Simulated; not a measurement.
System: solid ammonia. Method: PBE-D3(BJ) (PAW).

Settings: plane-wave cutoff 520 eV, 8×8×8 k mesh, Fermi–Dirac smearing 0.01 eV, scalar-relativistic PAW data made under PBE.

Computed at the level's own relaxed cell.

Q: Give the computed volume per atom, bulk modulus B0, lattice parameter a and band gap.

A: 
- volume per atom = 7.79 Å³/atom
- bulk modulus B0 = 8.91 GPa
- lattice parameter a = 4.998 Å
- band gap = 4.48 eV (direct)

Note: the bulk modulus comes from volumes at which shape and atoms were relaxed.

The computed numbers hold no vibrational or temperature effects.

It cost very roughly 12 core-minutes of CPU time.

The program is a code for electronic structure.
